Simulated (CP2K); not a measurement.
**C3H7Cl (2-chloropropane) at GFN2-xTB**

Aim: the vertical ionisation energy of C3H7Cl (2-chloropropane) at GFN2-xTB, from 2 runs. 

The calculation is run with CP2K 2026.2.

1 further run of the same task is left out (it didn't finish).

## Step 1: Starting point

C3H7Cl has 11 atoms, charge 0, and is taken as a singlet. SMILES: `CC(C)Cl`. The coordinates come from a GFN2-xTB relaxation.

Bond lengths: C1–C2 1.517 Å, C2–C3 1.517 Å, C2–Cl4 1.801 Å, C1–H5 1.087 Å, C1–H6 1.087 Å, C1–H7 1.088 Å, C2–H8 1.093 Å, C3–H9 1.088 Å, C3–H10 1.088 Å, C3–H11 1.087 Å. Some angles: C1–C2–C3 112.7°, C1–C2–Cl4 108.8°, C3–C2–Cl4 108.8°, C1–C2–H8 110.6°, C3–C2–H8 110.6°, Cl4–C2–H8 105.2°, C2–C1–H5 110.8°, C2–C1–H6 110.4°, C2–C1–H7 109.5°, C2–C3–H9 109.5°.

## Step 2: Energy and forces at GFN2-xTB

File qs.inp:

```
&GLOBAL
  PROJECT_NAME qs
  RUN_TYPE ENERGY_FORCE
  PRINT_LEVEL MEDIUM
&END GLOBAL

&FORCE_EVAL
  METHOD Quickstep
  &DFT
    &QS
      METHOD XTB
      EPS_DEFAULT 1.0E-10
      &XTB
        GFN_TYPE TBLITE
        &TBLITE
          METHOD GFN2
        &END TBLITE
        CHECK_ATOMIC_CHARGES F
      &END XTB
    &END QS
    &POISSON
      PERIODIC NONE
      POISSON_SOLVER ANALYTIC
    &END POISSON
    &SCF
      SCF_GUESS ATOMIC
      EPS_SCF 1.0E-06
      MAX_SCF 150
      ADDED_MOS 2
      &DIAGONALIZATION
        ALGORITHM STANDARD
      &END DIAGONALIZATION
      &MIXING
        METHOD DIRECT_P_MIXING
        ALPHA 0.4
      &END MIXING
      &SMEAR ON
        METHOD FERMI_DIRAC
        ELECTRONIC_TEMPERATURE [K] 300
      &END SMEAR
    &END SCF
    &PRINT
      &MOMENTS
        PERIODIC F
        REFERENCE COM
        MAX_MOMENT 1
      &END MOMENTS
      &MO ON
        ENERGIES T
        OCCUPATION_NUMBERS T
        NDIGITS 6
        &EACH
          QS_SCF 0
        &END EACH
        ADD_LAST NUMERIC
      &END MO
      &HIRSHFELD OFF
      &END HIRSHFELD
    &END PRINT
  &END DFT
  &SUBSYS
    &CELL
      ABC 12.9 13.2 13.4
      PERIODIC NONE
    &END CELL
    &COORD
      C     -0.494260     0.973680    -0.692230
      C     -0.007700    -0.428670    -0.378010
      C      0.644940    -0.528500     0.988040
      Cl    -1.411530    -1.555460    -0.432840
      H     -0.982770     1.003800    -1.662860
      H     -1.202200     1.307850     0.062540
      H      0.352070     1.657700    -0.706070
      H      0.673960    -0.781820    -1.156260
      H      1.520580     0.116920     1.021080
      H     -0.049940    -0.215750     1.764020
      H      0.956850    -1.549760     1.192590
    &END COORD
    &TOPOLOGY
      &CENTER_COORDINATES
      &END CENTER_COORDINATES
    &END TOPOLOGY
  &END SUBSYS
  &PRINT
    &FORCES ON
    &END FORCES
  &END PRINT
&END FORCE_EVAL
```

Launch:

```
$ OMP_NUM_THREADS=1 cp2k.psmp -i qs.inp > qs.out 2>&1
```

Standard output:

```text
CP2K| version string:                                       CP2K version 2026.2
[...]
 GLOBAL| Method name                                                        CP2K
[...]
 GLOBAL| Run type                                                   ENERGY_FORCE
[...]
                             - Atoms:                                         11
[...]
                             - Spherical basis functions:                     28
[...]
 Number of electrons:                                                         26
[...]
  *** SCF run converged in    13 steps ***
[...]
  Fermi energy:                                                -0.18736948967874
[...]
 TB_DIPOLE| Moment [Debye]          1.74003752       1.69829308       0.33735374
 TB_DIPOLE| Derivative [a.u.]       0.00000000       0.00000000       0.00000000
[...]
 ENERGY| Total FORCE_EVAL ( QS ) energy [hartree]            -14.547617723130870
 FORCES| Atomic forces [hartree/bohr]
 FORCES|   Atom     x               y               z               |f|
 FORCES|      1 -7.42394898E-05  2.31790108E-04 -4.48258646E-05   2.47482352E-04
 FORCES|      2 -1.93746766E-04 -3.20051335E-04 -1.56907672E-04   4.05697774E-04
 FORCES|      3  1.38115635E-04 -4.81844749E-05  2.67174250E-04   3.04597689E-04
 FORCES|      4  1.34520115E-04  1.24249749E-04 -9.11788120E-06   1.83348840E-04
 FORCES|      5  2.57383380E-05 -2.64498214E-05 -7.86777568E-05   8.69036507E-05
 FORCES|      6 -9.95444701E-06 -4.90954463E-06  9.48267990E-05   9.54741665E-05
 FORCES|      7 -1.28635851E-05 -1.04814149E-05 -1.05320865E-05   1.96534151E-05
 FORCES|      8  2.28687358E-05  4.52936344E-06  9.24132798E-06   2.50778060E-05
 FORCES|      9 -1.79354003E-05 -2.26638052E-05 -1.66216649E-05   3.33407618E-05
 FORCES|     10  1.49272807E-05  7.90193788E-06 -2.03451164E-05   2.64421651E-05
 FORCES|     11 -2.74304164E-05  6.42692375E-05 -3.42143340E-05   7.78047768E-05
 FORCES| Sum    -8.58722002E-17  1.49077799E-18 -1.68857712E-16
 FORCES| Total atomic force                                       1.89444409E-16
[...]
```

Wall time 0.44 s (1 thread of Arm Neoverse N1, shared host); peak memory 0.14 GiB.

## Step 3: The doublet cation at the same level

File job.inp:

```
&GLOBAL
    PROJECT_NAME job
    RUN_TYPE ENERGY_FORCE
    PRINT_LEVEL MEDIUM
&END
&FORCE_EVAL
    METHOD QUICKSTEP
    &DFT
        CHARGE 1
        MULTIPLICITY 2
        UNRESTRICTED_KOHN_SHAM T
        # Quickstep
        &QS
            METHOD XTB
            EPS_DEFAULT 1.0E-10
            &XTB
                GFN_TYPE TBLITE
                &TBLITE
                    METHOD GFN2
                &END
                CHECK_ATOMIC_CHARGES F
            &END
        &END
        # isolated system
        &POISSON
            PERIODIC NONE
            POISSON_SOLVER ANALYTIC
        &END
        &SCF
            SCF_GUESS ATOMIC
            EPS_SCF 1.0E-06
            MAX_SCF 150
            ADDED_MOS 4
            &DIAGONALIZATION
                ALGORITHM STANDARD
            &END
            &MIXING
                METHOD DIRECT_P_MIXING
                ALPHA 0.4
            &END
            &SMEAR ON
                METHOD FERMI_DIRAC
                ELECTRONIC_TEMPERATURE [K] 300
            &END
        &END
        # extra output
        &PRINT
            &MOMENTS
                PERIODIC F
                REFERENCE COM
                MAX_MOMENT 1
            &END
            &MO ON
                ENERGIES T
                OCCUPATION_NUMBERS T
                NDIGITS 6
                &EACH
                    QS_SCF 0
                &END
                ADD_LAST NUMERIC
            &END
            &HIRSHFELD OFF
            &END
        &END
    &END
    &SUBSYS
        &CELL
            ABC 12.9 13.2 13.4
            PERIODIC NONE
        &END
        &COORD
            C     -0.494260     0.973680    -0.692230
            C     -0.007700    -0.428670    -0.378010
            C      0.644940    -0.528500     0.988040
            Cl    -1.411530    -1.555460    -0.432840
            H     -0.982770     1.003800    -1.662860
            H     -1.202200     1.307850     0.062540
            H      0.352070     1.657700    -0.706070
            H      0.673960    -0.781820    -1.156260
            H      1.520580     0.116920     1.021080
            H     -0.049940    -0.215750     1.764020
            H      0.956850    -1.549760     1.192590
        &END
        &TOPOLOGY
            &CENTER_COORDINATES
            &END
        &END
    &END
    &PRINT
        &FORCES ON
        &END
    &END
&END
```

Launch:

```
$ OMP_NUM_THREADS=1 cp2k.psmp job.inp > job.out
```

Standard output:

```text
CP2K| version string:                                       CP2K version 2026.2
[...]
 GLOBAL| Method name                                                        CP2K
[...]
 GLOBAL| Run type                                                   ENERGY_FORCE
[...]
                             - Atoms:                                         11
[...]
                             - Spherical basis functions:                     28
[...]
 Number of electrons:                                                         13
[...]
  *** SCF run converged in    19 steps ***
[...]
  Fermi energy:                                                -0.64115263424286
[...]
 TB_DIPOLE| Moment [Debye]          2.34974133       2.06589674       0.25178603
 TB_DIPOLE| Derivative [a.u.]       0.00000000       0.00000000       0.00000000
[...]
 ENERGY| Total FORCE_EVAL ( QS ) energy [hartree]            -14.020932186372546
 FORCES| Atomic forces [hartree/bohr]
 FORCES|   Atom     x               y               z               |f|
 FORCES|      1  7.62444156E-03 -3.78249840E-03 -8.93904636E-03   1.23428503E-02
 FORCES|      2 -2.17238685E-02  8.70754871E-03  2.24951920E-02   3.24620013E-02
 FORCES|      3  7.85830968E-03 -4.10279770E-03 -8.50028102E-03   1.22817245E-02
 FORCES|      4  5.01585765E-03 -1.94194380E-03 -5.16607049E-03   7.45776494E-03
 FORCES|      5 -2.24481286E-03  3.50177701E-03 -9.04436774E-04   4.25671621E-03
 FORCES|      6 -1.76343243E-03  5.33910373E-04 -8.06931962E-05   1.84425205E-03
 FORCES|      7  2.15019454E-04  4.84777538E-04 -4.10520456E-04   6.70648694E-04
 FORCES|      8  3.98512401E-03 -1.61011609E-03 -4.12835946E-03   5.95961735E-03
 FORCES|      9  6.27386930E-04 -8.31724434E-05  1.75766523E-04   6.56830180E-04
 FORCES|     10 -6.23686879E-04 -9.28598397E-04  1.43582836E-03   1.82013279E-03
 FORCES|     11  1.02966138E-03 -7.78886795E-04  4.02262085E-03   4.22473025E-03
 FORCES| Sum    -1.04950770E-16  7.58941521E-18  2.18575158E-16
 FORCES| Total atomic force                                       2.42584754E-16
[...]
```

Wall time 0.53 s (1 thread of Arm Neoverse N1, shared host); peak memory 0.14 GiB.

## Step 4: Summary of results

At GFN2-xTB:

| quantity | value |
| --- | --- |
| singlet C3H7Cl: total energy | -14.54762 Eh |
| singlet C3H7Cl: dipole moment (from atomic charges alone) | 2.45 D |
| singlet C3H7Cl: HOMO energy | -11.05 eV |
| singlet C3H7Cl: LUMO energy | -4.20 eV |
| singlet C3H7Cl: HOMO–LUMO gap | 6.84 eV |
| singlet C3H7Cl: largest force on an atom | 0.021 eV/Å |
| doublet cation: total energy | -14.02093 Eh |
| doublet cation: HOMO energy (highest over α and β) | -17.49 eV |
| doublet cation: LUMO energy (lowest over α and β) | -17.40 eV |
| doublet cation: largest force on an atom | 1.669 eV/Å |
| vertical ionisation energy (to the doublet cation) | 14.332 eV |

In words: The vertical ionisation energy comes to 14.33 eV (1383 kJ/mol). No empirical shift is applied, and without it xTB methods put this difference several eV too high. The dipole (singlet C3H7Cl) comes from point charges on the atoms alone, without atomic dipoles, so it is partial.
